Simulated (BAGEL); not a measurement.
**HF/STO-3G (density fitting with qzvpp-jkfit) run of [SiH3]− (SMILES [SiH3-])**

What is the vertical singlet–triplet gap of [SiH3]− at HF/STO-3G (density fitting with qzvpp-jkfit)? 

Program for the calculation: BAGEL 1.2.2.

### Step 1. The molecule

The species is [SiH3]− (4 atoms), meant as a singlet with charge -1. SMILES: `[SiH3-]`. The shape is that of a PBE0-D4/def2-TZVPD optimisation.

Bond lengths: Si1–H2 1.546 Å, Si1–H3 1.546 Å, Si1–H4 1.546 Å. Angles: H2–Si1–H3 94.1°, H2–Si1–H4 94.1°, H3–Si1–H4 94.1°.

### Step 2. A single-point energy at HF/STO-3G (density fitting with qzvpp-jkfit)

hf.json

```json
{ "bagel": [

{
  "title": "molecule",
  "basis": "sto-3g",
  "df_basis": "qzvpp-jkfit",
  "angstrom": "true",
  "geometry": [
    { "atom": "Si", "xyz": [    0.539700,   -0.050700,   -0.300900 ] },
    { "atom": "H", "xyz": [    0.426600,    0.622300,    1.085900 ] },
    { "atom": "H", "xyz": [   -0.298500,   -1.283700,    0.106800 ] },
    { "atom": "H", "xyz": [   -0.667800,    0.712200,   -0.891800 ] }
  ]
},
{
  "title": "hf",
  "charge": -1
},
{
  "title": "print",
  "file": "orbitals.molden",
  "orbitals": "true"
}

]}
```

On the command line:

```sh
$ BAGEL_NUM_THREADS=1 BAGEL hf.json > hf.out
```

Output:

```text
* using 1 threads per process

  ===============================================================
  ===============================================================

  *** Geometry ***

  { "atom" : "Si", "xyz" : [      1.019885,     -0.095809,     -0.568619 ] },
  { "atom" : "H", "xyz" : [      0.806157,      1.175977,      2.052054 ] },
  { "atom" : "H", "xyz" : [     -0.564083,     -2.425841,      0.201823 ] },
  { "atom" : "H", "xyz" : [     -1.261959,      1.345863,     -1.685258 ] },

  Number of auxiliary basis functions:      182

  Since a DF basis is specified, we compute 2- and 3-index integrals:
    o Being stored without compression. Storage requirement is 0.000 GB

  Number of basis functions:       12
  Number of electrons      :       17

    * METHOD: MOLECULE                             0.02

  *** RHF ***

  === Nuclear Repulsion ===
    15.0809836817

      * DIIS with orbital gradients will be used.

  === RHF iteration (sto-3g) ===
      0       -287.09117305          0.00909182           0.00
      1       -287.09791101          0.00174575           0.00
      2       -287.09839271          0.00037022           0.00
      3       -287.09842012          0.00006427           0.00
      4       -287.09842084          0.00000295           0.00
      5       -287.09842084          0.00000006           0.00
      6       -287.09842084          0.00000000           0.00
    * SCF iteration converged.

    * Permanent dipole moment:
           (   -0.278903,     0.026223,     0.155370) a.u.

    * METHOD: HF                                   0.03

    * METHOD: PRINT                                0.00

  ===============================================================
```

It took 0.18 s on 1 thread of Arm Neoverse V1, shared host.

### Step 3. The triplet

calc.json

```json
{ "bagel" : [

{
  "title" : "molecule",
  "basis" : "sto-3g",
  "df_basis" : "qzvpp-jkfit",
  "angstrom" : true,
  "geometry" : [
    { "atom" : "Si", "xyz" : [    0.539700,   -0.050700,   -0.300900 ] },
    { "atom" : "H", "xyz" : [    0.426600,    0.622300,    1.085900 ] },
    { "atom" : "H", "xyz" : [   -0.298500,   -1.283700,    0.106800 ] },
    { "atom" : "H", "xyz" : [   -0.667800,    0.712200,   -0.891800 ] }
  ]
},
{ "title" : "uhf", "charge" : -1, "nopen" : 2 },
{ "title" : "print", "file" : "orbitals.molden", "orbitals" : true }

]}
```

On the command line:

```sh
$ BAGEL_NUM_THREADS=1 BAGEL calc.json > calc.out
```

Output:

```text
* using 1 threads per process

  ===============================================================
  ===============================================================

  *** Geometry ***

  { "atom" : "Si", "xyz" : [      1.019885,     -0.095809,     -0.568619 ] },
  { "atom" : "H", "xyz" : [      0.806157,      1.175977,      2.052054 ] },
  { "atom" : "H", "xyz" : [     -0.564083,     -2.425841,      0.201823 ] },
  { "atom" : "H", "xyz" : [     -1.261959,      1.345863,     -1.685258 ] },

  Number of auxiliary basis functions:      182

  Since a DF basis is specified, we compute 2- and 3-index integrals:
    o Being stored without compression. Storage requirement is 0.000 GB

  Number of basis functions:       12
  Number of electrons      :       17

    * METHOD: MOLECULE                             0.02

  *** Open-shell HF ***

  === Nuclear Repulsion ===
    15.0809836817

      * DIIS with orbital gradients will be used.

  === UHF iteration (sto-3g) ===
      0       -286.77752051          0.01907564           0.00
      1       -286.78950798          0.00643336           0.00
      2       -286.79148252          0.00319725           0.00
      3       -286.79240891          0.00129970           0.00
      4       -286.79275156          0.00075621           0.00
      5       -286.79296855          0.00028643           0.00
      6       -286.79300038          0.00023103           0.00
      7       -286.79303328          0.00020217           0.00
      8       -286.79306924          0.00018722           0.00
      9       -286.79317377          0.00015016           0.00
     10       -286.79325228          0.00011796           0.00
     11       -286.79327415          0.00008500           0.00
     12       -286.79330587          0.00017154           0.00
     13       -286.79330866          0.00007280           0.00
     14       -286.79330930          0.00002928           0.00
     15       -286.79330949          0.00000471           0.00
     16       -286.79330949          0.00000206           0.00
     17       -286.79330949          0.00000041           0.00
     18       -286.79330949          0.00000024           0.00
     19       -286.79330949          0.00000008           0.00
     20       -286.79330949          0.00000006           0.00
     21       -286.79330949          0.00000002           0.00
     22       -286.79330949          0.00000001           0.00
     23       -286.79330949          0.00000001           0.00
    * SCF iteration converged.

    * S^2 (UHF) is 2.0104

    * Permanent dipole moment:
           (   -1.096969,     0.231259,     0.361722) a.u.

    * METHOD: UHF                                  0.07

    * METHOD: PRINT                                0.00

  ===============================================================
```

It took 0.22 s on 1 thread of Arm Neoverse V1, shared host.

### Step 4. Results

Level: HF/STO-3G (density fitting with qzvpp-jkfit).

```
                                                      quantity          value
                                         singlet: total energy  -287.09842 Eh
                                          singlet: HOMO energy        3.22 eV
                                          singlet: LUMO energy       22.37 eV
singlet: HOMO–LUMO gap (to an unbound level, set by the basis)       19.15 eV
                                         triplet: total energy  -286.79331 Eh
                                                 triplet: ⟨S²⟩          2.010
              vertical energy of the triplet above the singlet       8.303 eV
```

What this shows: At this shape the triplet lies 8.30 eV (801 kJ/mol) above the singlet. For an anion a state so high probably lies above electron detachment. In a minimal basis such a difference can be off by several eV, whatever the method. The HOMO (singlet) lies at positive energy, 3.22 eV: the electron is unbound at this level or held by a compact basis; values depend on the basis.
